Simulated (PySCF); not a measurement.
These 5 structures share the formula C4H5F. Theory: PBE0-D3(BJ)/def2-SVP geometry optimisation, gas phase in PySCF. One conformer each; no zero-point energy, no entropy. No frequencies were run at this level. Point groups hold within 0.08 Å.

Question: Order them by energy at this level, lowest first, and give relative energies in kcal/mol.
A. `C=C1C[C@@H]1F` (2-fluoro-1-methylenecyclopropane)
B. `CC1=C(F)C1`
C. `C(#CCF)C`
D. `F[C@H]1[C@H]2C[C@@H]12`
E. `[CH:1]#[C:2][CH2:3][CH2:4][F:5]` with C2–C3–C4–F5 -179°

Answer: D (0.0), C (1.1), A (2.7), E (4.1), B (13.6).

As drawn, the highest has a C=C bond outside aromatic rings, which the lowest lacks. Neighbours under 2.5 kcal/mol apart (F[C@H]1[C@H]2C[C@@H]12 and CC#CCF; CC#CCF and C=C1C[C@@H]1F; C=C1C[C@@H]1F and C#CCCF) can change places with a better method, another conformer or zero-point energy.

| SMILES | E (Eh) | E rel (kcal/mol) | dipole (D) | point group | A, B, C (MHz) |
| --- | --- | --- | --- | --- | --- |
| F[C@H]1[C@H]2C[C@@H]12 | -254.73135 | 0.0 | 2.34 | Cs | 11388, 4822, 4453 |
| CC#CCF | -254.72965 | 1.1 | 2.17 | near Cs | 25980, 2021, 1920 |
| C=C1C[C@@H]1F | -254.72699 | 2.7 | 1.57 | C1 | 9993, 4139, 3248 |
| C#CCCF | -254.72477 | 4.1 | 1.12 | Cs | 27121, 2250, 2134 |
| CC1=C(F)C1 | -254.70965 | 13.6 | 1.58 | Cs | 10310, 3686, 2815 |

As an exercise, what shares would exp(−E/RT) give at 1000 K from these electronic energies alone (no entropy, no degeneracies)?

RT = 1.987 kcal/mol: F[C@H]1[C@H]2C[C@@H]12 50.9 %, CC#CCF 29.8 %, C=C1C[C@@H]1F 12.9 %, C#CCCF 6.4 %, CC1=C(F)C1 0.1 %.

Run times: 5 timed runs behind this (PBE0-D3(BJ)/def2-SVP geometry optimisation; inputs of 10 atoms) needed 7.8 to 33 s of wall time each (median 11 s), on one thread of Arm Neoverse V1 (where recorded). Some hosts were shared, so the times are rough.
